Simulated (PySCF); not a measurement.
Gas-phase reaction: 4 AlH₃ + 3 C₄H₈ (1-butene) ⇌ 4 Al(CH₃)₃

Energies from PySCF, thermal terms from the rigid-rotor harmonic-oscillator model, ideal gas at 1 bar. S°(298 K) at PBE0/def2-TZVP differs from the NASA 1993 table for C₄H₈ (1-butene) (-15 J/mol/K); whether the harmonic model or the table's entry is off was not settled. † marks an energy on the PBE0/def2-TZVP geometry and frequencies; other levels use their own. 6-31G* has spherical d functions here. All species are closed-shell singlets. B3LYP is the form with VWN-RPA correlation. Methyl groups turn as free rotors in Al(CH₃)₃. AlH₃: computed as isolated molecules; such fragments, hydroxides, amides, oligomers or adducts are transient or little studied in the gas. The harmonic model lacks anharmonicity and excited electronic states, which grow with temperature; levels with a mode under 35 cm⁻¹ are left out. Internal rotation in C₄H₈ (1-butene) is treated as a harmonic vibration of one conformer, which makes the entropy rough.

```json
[
 {"level": "B3LYP/6-31G*", "ΔE electronic, kJ": "-726", "ΔH°(298 K), kJ": "-663", "ΔS°(298 K), J/K": "-322", "ΔG°(1200 K), kJ": "-279"},
 {"level": "HF/6-31G*", "ΔE electronic, kJ": "-627", "ΔH°(298 K), kJ": "-570", "ΔS°(298 K), J/K": "-324", "ΔG°(1200 K), kJ": "-188"},
 {"level": "r2SCAN/def2-TZVP†", "ΔE electronic, kJ": "-868", "ΔH°(298 K), kJ": "-812", "ΔS°(298 K), J/K": "-316", "ΔG°(1200 K), kJ": "-440"},
 {"level": "LDA/def2-TZVP†", "ΔE electronic, kJ": "-898", "ΔH°(298 K), kJ": "-842", "ΔS°(298 K), J/K": "-316", "ΔG°(1200 K), kJ": "-470"},
 {"level": "ωB97X-V/def2-TZVP†", "ΔE electronic, kJ": "-808", "ΔH°(298 K), kJ": "-752", "ΔS°(298 K), J/K": "-316", "ΔG°(1200 K), kJ": "-380"}
]
```
ΔH° is lowest at LDA/def2-TZVP† and highest at HF/6-31G*. No reference value is set beside these.
